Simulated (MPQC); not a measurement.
# HCN (hydrogen cyanide): levels of theory compared

We compute a comparison of 3 runs (HF/3-21G, B3LYP/6-31G*, PBE0/def2-SVP) of HCN (hydrogen cyanide). 

The results are computed with MPQC 2.3.1.

2 further runs of the same task are left out: 1 that didn't finish, 1 set aside as unsound or not needed.

### 1 The molecule

HCN: 3 atoms, total charge 0, spin state singlet. SMILES: `C#N`. The coordinates come from a PBE0-D4/def2-TZVP relaxation.

Bond lengths: C1–N2 1.146 Å, C1–H3 1.069 Å. Angles: N2–C1–H3 180.0°.

### 2 Energy and forces at HF/3-21G (run 1)

The input, run.in:

```
molecule<Molecule>: (
  symmetry = c1
  unit = angstrom
  { atoms geometry } = {
    C  [ -0.005600    -0.024400    -0.005600 ]
    N  [ 0.252000     1.061000     0.255200 ]
    H  [ -0.246400    -1.036600    -0.249500 ]
  }
)
basis<GaussianBasisSet>: (
  name = "3-21G"
  molecule = $:molecule
  basisdir = "."
  puream = yes
)
mpqc: (
  checkpoint = no
  savestate = no
  restart = no
  do_energy = yes
  do_gradient = yes
  optimize = no
  mole<CLHF>: (
    molecule = $:molecule
    basis = $:basis
    total_charge = 0
    memory = 1000000000
    print_evals = yes
    print_npa = yes
    maxiter = 120
    value_accuracy = 1e-08
    guess_wavefunction<CLHF>: (
      molecule = $:molecule
      total_charge = 0
      memory = 1000000000
      value_accuracy = 1e-3
      basis<GaussianBasisSet>: (
        name = "STO-2G"
        molecule = $:molecule
      )
    )
  )
)
```

The basis set 3-21G is read from a file made from the Basis Set Exchange's data (not shown).

The run is started by

```console
$ mpqc -o run.out run.in
```

The program printed:

```text
MPQC: Massively Parallel Quantum Chemistry
[...]
      CLSCF::init: total charge = 0
[...]
      nbasis = 11
[...]
      iter     1 energy =  -88.8100916351 delta = 5.29369e-01
[...]
  LUMO is     8   A =   0.210725
  total scf energy =  -92.3536322415
[...]
Value of the MolecularEnergy:  -92.3536322415
  Gradient of the MolecularEnergy:
      1   -0.0018584150
      2   -0.0080907713
      3   -0.0018697746
      4    0.0052260179
      5    0.0221293490
      6    0.0052860061
      7   -0.0033676029
      8   -0.0140385778
      9   -0.0034162315
  Function Parameters:
    value_accuracy    = 7.702151e-09 (1.000000e-08) (computed)
[...]
      symmetry = c1
[...]
```

Wall time 0.16 s (1 thread of Arm Neoverse V2, shared host).

### 3 Energy and forces at B3LYP/6-31G(d) (spherical functions) (run 2)

The input, job.in:

```
molecule<Molecule>: (
  symmetry = c1
  unit = angstrom
  { atoms geometry } = {
    C  [ -0.005600      -0.024400      -0.005600 ]
    N  [ 0.252000       1.061000       0.255200 ]
    H  [ -0.246400      -1.036600      -0.249500 ]
  }
)
basis<GaussianBasisSet>: (
  name = "6-31G*"
  molecule = $:molecule
  basisdir = "."
  puream = yes
)
mpqc: (
  checkpoint = no
  savestate = no
  restart = no
  do_energy = yes
  do_gradient = yes
  optimize = no
  mole<CLKS>: (
    molecule = $:molecule
    basis = $:basis
    total_charge = 0
    memory = 1000000000
    print_evals = yes
    print_npa = yes
    maxiter = 120
    value_accuracy = 1e-08
    functional<StdDenFunctional>: ( name = "B3LYP" )
    integrator<RadialAngularIntegrator>: ( grid = xfine )
    guess_wavefunction<CLHF>: (
      molecule = $:molecule
      total_charge = 0
      memory = 1000000000
      value_accuracy = 1e-3
      basis<GaussianBasisSet>: (
        name = "STO-3G"
        molecule = $:molecule
      )
    )
  )
)
```

The basis set 6-31G* is read from a file made from the Basis Set Exchange's data (not shown).

The run is started by

```console
$ mpqc job.in > job.out
```

The program printed:

```text
MPQC: Massively Parallel Quantum Chemistry
[...]
      CLSCF::init: total charge = 0
[...]
      nbasis = 11
[...]
      iter     1 energy =  -91.5529797251 delta = 5.28495e-01
[...]
  Integrated electron density error = -0.000107375239
  iter     1 energy =  -93.2989194723 delta = 1.86876e-01
  Integrated electron density error = -0.000014529861
  iter     2 energy =  -93.4150185375 delta = 7.25091e-02
[...]
  Integrated electron density error = -0.000000071757
  iter     8 energy =  -93.4195761447 delta = 9.96588e-06
  Integrated electron density error = -0.000000071757
  iter     9 energy =  -93.4195761451 delta = 1.12444e-06
  Integrated electron density error = -0.000000071745
  iter    10 energy =  -93.4195761451 delta = 6.26906e-08
[...]
  LUMO is     8   A =   0.024945
  total scf energy =  -93.4195761451
[...]
  Integrated electron density error = -0.000000072932
  Total Gradient:
[...]
Value of the MolecularEnergy:  -93.4195761451
  Gradient of the MolecularEnergy:
      1    0.0063207472
      2    0.0264778465
      3    0.0064061320
      4   -0.0065203479
      5   -0.0273940739
      6   -0.0066048187
      7    0.0001996007
      8    0.0009162273
      9    0.0001986866
  Closed Shell Kohn-Sham (CLKS) Parameters:
    Function Parameters:
[...]
        symmetry = c1
[...]
```

It took 2.8 s on 1 thread of Arm Neoverse V2, shared host.

### 4 Energy and gradient at PBE0/def2-SVP (run 3)

Changes to job.in since step 3:

```diff
@@ -1 +1,2 @@
+% CHN
 molecule<Molecule>: (
@@ -10,3 +11,3 @@
 basis<GaussianBasisSet>: (
-  name = "6-31G*"
+  name = "def2-SVP"
   molecule = $:molecule
@@ -31,3 +32,7 @@
     value_accuracy = 1e-08
-    functional<StdDenFunctional>: ( name = "B3LYP" )
+    functional<SumDenFunctional>: (
+      a0 = 0.25
+      coefs = [ 0.75 1 ]
+      funcs: [ <PBEXFunctional>: () <PBECFunctional>: () ]
+    )
     integrator<RadialAngularIntegrator>: ( grid = xfine )
```

The basis set def2-SVP is read from a file made from the Basis Set Exchange's data (not shown).

The run is started by

```console
$ mpqc -o job.out job.in
```

The program printed:

```text
MPQC: Massively Parallel Quantum Chemistry
[...]
      CLSCF::init: total charge = 0
[...]
      nbasis = 11
[...]
      iter     1 energy =  -91.5529797251 delta = 5.28495e-01
[...]
  Integrated electron density error = -0.000083168692
  iter     1 energy =  -93.1087149334 delta = 1.60923e-01
  Integrated electron density error = -0.000018074960
  iter     2 energy =  -93.2315002331 delta = 3.51044e-02
[...]
  Integrated electron density error = 0.000000011792
  iter    11 energy =  -93.2365831788 delta = 1.70971e-07
  Integrated electron density error = 0.000000011792
  iter    12 energy =  -93.2365831788 delta = 2.97437e-08
  Integrated electron density error = 0.000000011792
  iter    13 energy =  -93.2365831788 delta = 2.38622e-08
[...]
  LUMO is     8   A =   0.025814
  total scf energy =  -93.2365831788
[...]
  Integrated electron density error = 0.000000009079
  Total Gradient:
[...]
Value of the MolecularEnergy:  -93.2365831788
  Gradient of the MolecularEnergy:
      1    0.0028383422
      2    0.0118211790
      3    0.0028793837
      4   -0.0047209529
      5   -0.0198132302
      6   -0.0047826945
      7    0.0018826108
      8    0.0079920512
      9    0.0019033108
  Closed Shell Kohn-Sham (CLKS) Parameters:
    Function Parameters:
[...]
        symmetry = c1
[...]
```

Run time: 4.5 s. Hardware: 1 thread of Arm Neoverse V2, shared host.

### 5 All runs side by side

```tsv
run	level	starting guess	integration grid	energy (Eh)	HOMO energy (eV)	LUMO energy (eV)	HOMO–LUMO gap (eV)	wall time
1	HF/3-21G	STO-2G	–	-92.353632	-13.51	5.73	19.25	0.16 s
2	B3LYP/6-31G* (spherical functions)	STO-3G	xfine	-93.419576	-9.83	0.68	10.51	2.8 s
3	PBE0/def2-SVP	STO-3G	xfine	-93.236583	-10.36	0.70	11.07	4.5 s
```

### 6 What came out

```
                       quantity         value
            run 3: total energy  -93.23658 Eh
             run 3: HOMO energy     -10.36 eV
             run 3: LUMO energy       0.70 eV
           run 3: HOMO–LUMO gap      11.07 eV
run 3: largest force on an atom    1.076 eV/Å
```

**Reading.** The HOMO–LUMO gap runs from 10.51 eV (B3LYP/6-31G*) to 19.25 eV (HF/3-21G). The two ends differ in method and basis. Totals of different functionals can't be ranked against each other. All runs together took 7.5 s, the longest 4.5 s.
